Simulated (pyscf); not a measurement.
Optimised with ωB97X-D3(BJ)/def2-SVP in PySCF.

H₃C–CH₂–CdH + H₂C=CH₂ → H₃C–CH₂–Cd–CH₂–CH₃
Surface: singlet. Broken: Cd–H. Formed: C–Cd, C–H. Give ΔE‡ and ΔE from ωB97M-D3(BJ)/def2-TZVP, relative to the separated reactants.

ΔE‡ = 30.7 kcal/mol, ΔE = -24.0 kcal/mol. Zero-point energy shifts the barrier by +0.7 kcal/mol. It is an addition across a multiple bond or ene-type step, with an imaginary mode of 1014i cm⁻¹. On the reactant side the descent ends in a complex, 4.4 kcal/mol under the separated species and 32.5 kcal/mol under the saddle at ωB97X-D3(BJ)/def2-TZVP. On the product side the descent stops at a diethylcadmium whose new methyl group is most likely still eclipsed, a rotational saddle and not a stable conformer, 2.8 kcal/mol over the lowest minimum found and 53.2 kcal/mol under the saddle at ωB97X-D3(BJ). At the saddle there is also a short C–Cd contact that neither side keeps. At ωB97X-D3(BJ) the barrier from the zero used here is 28.1 kcal/mol. One saddle was located; it need not be the lowest between these sides. Elements past Kr carry the def2 core potentials, without spin-orbit coupling.
